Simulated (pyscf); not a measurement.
H₃C–Ga(CH₃)–NH₂ + ammonia (NH₃) → methane (CH₄) + H₃C–Ga(NH₂)–NH₂, a four-centre exchange (singlet surface; C–Ga, H–N broken, C–H, Ga–N formed). Single points on ωB97X-D3(BJ)/def2-SVP structures (PySCF, gas phase). Energies in kcal/mol from the separated reactants.

Small-basis levels: PySCF, no dispersion term, spherical d functions. AM1 to PM7: differences of heats of formation from MOPAC, which are fitted to 298 K values and so differ in kind from electronic energies by zero-point and thermal terms. Cost: rough CPU time at the saddle relative to B3LYP/6-31G*+LANL2DZ, from one job on a shared machine.

```csv
level,barrier,reaction energy,cost
HF/6-31G*+LANL2DZ,(withheld),-17.7,0.1
MP2/6-31G*+LANL2DZ,24.2,-18.7,0.1
SVWN5/6-31G*+LANL2DZ,(withheld),-16.2,1
BP86/6-31G*+LANL2DZ,17.8,-16.2,1
B3LYP/3-21G,5.5,-27.7,0.9
B3LYP/6-31G*+LANL2DZ,22.6,-17.6,1
B3LYP/6-311+G**+LANL2DZ,25.7,-15.5,2
PM3,5.1,-12.5,–
PM7,40.7,-2.4,–
ωB97M-D3(BJ)/def2-TZVP,(withheld),-12.1,–
```

Question: What belongs in the gaps?

Answer: 
- HF/6-31G*+LANL2DZ, barrier: 38.2
- SVWN5/6-31G*+LANL2DZ, barrier: 4.9
- ωB97M-D3(BJ)/def2-TZVP, barrier: 24.1

Against the last row the barrier runs from -19.2 (SVWN5/6-31G*+LANL2DZ) to +16.6 kcal/mol (PM7). ωB97M-D3(BJ)/def2-TZVP has limits of its own. On the reactant side the descent ends in an adduct with a Ga–N contact, 17.7 kcal/mol under the separated species and 40.6 kcal/mol under the saddle at ωB97X-D3(BJ)/def2-TZVP. What is counted as formed (Ga–N) is already present as a longer contact in the reactant adduct; forming that adduct is a step of its own. This is the saddle that the search found; another between the same sides may lie lower. In the def2 sets elements up to Kr have no core potential.
